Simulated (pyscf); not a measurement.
Single points on ωB97X-D3(BJ)/def2-SVP structures (PySCF, gas phase).

Estimate the classical barrier height and the reaction energy of `[CH3][NH][CH3]` + `[CH3][N]([CH3])[SiH2][OH]` → `[CH3][N]([CH3])[SiH2][N]([CH3])[CH3]` + `[OH2]` at r²SCAN/def2-TZVP. The step runs on the singlet surface, breaks H–N, O–Si and forms N–Si, H–O; take the separated reactants as zero.

ΔE‡ = 24.0 kcal/mol, ΔE = +11.8 kcal/mol. ωB97M-D3(BJ)/def2-TZVP gives 24.6 kcal/mol and +10.5 kcal/mol. Zero-point energy shifts the barrier by -0.9 kcal/mol. It is a four-centre exchange, with an imaginary mode of 1096i cm⁻¹. On the reactant side the descent ends in a complex (not fully relaxed), 4.0 kcal/mol under the separated species and 27.8 kcal/mol under the saddle at ωB97X-D3(BJ)/def2-TZVP. On the product side the descent ends in a complex, 5.4 kcal/mol under the separated species and 19.8 kcal/mol under the saddle at ωB97X-D3(BJ)/def2-TZVP. H₃C–NH–CH₃ lies 7.8 kcal/mol over its isomer H₃C–CH₂–NH₂ (electronic energy, ωB97M-D3(BJ)/def2-TZVP). H₃C–N(CH₃)–SiH₂–N(CH₃)–CH₃ lies 37.0 kcal/mol over its isomer H₃C–N(CH₃)–Si(CH₃)(CH₃)–NH₂ (electronic energy, ωB97M-D3(BJ)/def2-TZVP). This is the saddle that the search found; another between the same sides may lie lower.
